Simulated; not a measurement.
input.yaml

```yaml
crystal:
  periodic: [false, false, false]
  atoms:
    - { symbol: Si, position_ang: [-0.8141, 0.0618, 0.1161] }
    - { symbol: C, position_ang: [0.7314, -1.3842, 0.594] }
    - { symbol: H, position_ang: [-1.6944, -0.8304, -0.6984] }
    - { symbol: H, position_ang: [-1.6447, 0.3336, 1.275] }
    - { symbol: C, position_ang: [-0.2454, 1.3376, -1.1598] }
    - { symbol: H, position_ang: [0.7331, -0.054, 1.049] }
    - { symbol: H, position_ang: [0.4749, 0.8777, 1.2163] }
    - { symbol: H, position_ang: [0.8168, -1.6877, 1.6366] }
    - { symbol: H, position_ang: [0.3404, -2.2678, 0.0864] }
    - { symbol: H, position_ang: [1.7182, -1.2223, 0.1583] }
    - { symbol: H, position_ang: [-0.6871, 1.1412, -2.1307] }
    - { symbol: H, position_ang: [0.8317, 1.3636, -1.2831] }
    - { symbol: H, position_ang: [-0.5608, 2.3309, -0.8596] }
basis:
  gaussian: { orbitals: def2-SVP }
hamiltonian:
  xc: revpbe
  dispersion: d4
relax:
  f_tol: 0.15
  max_steps: 25
  restrain:
    - { distance: [0, 6], at: 2.72, k: 30.0 }
    - { distance: [5, 1], at: 2.37, k: 30.0 }
    - { distance: [0, 1], at: 1.87, k: 30.0 }
    - { distance: [5, 6], at: 0.62, k: 30.0 }
```

Launched with:

```bash
$ dft run input.yaml --threads 2 --pin off --max-ram 3072MiB --backend cpu --events-out ev --progress --plain --runs-dir out
```

Hardware: 2 threads of Arm Neoverse V2 (shared host).

Question: Roughly how long does this run take, and how much memory?

Answer: 21 s, with a peak of 0.12 GiB, for 15 ionic steps.
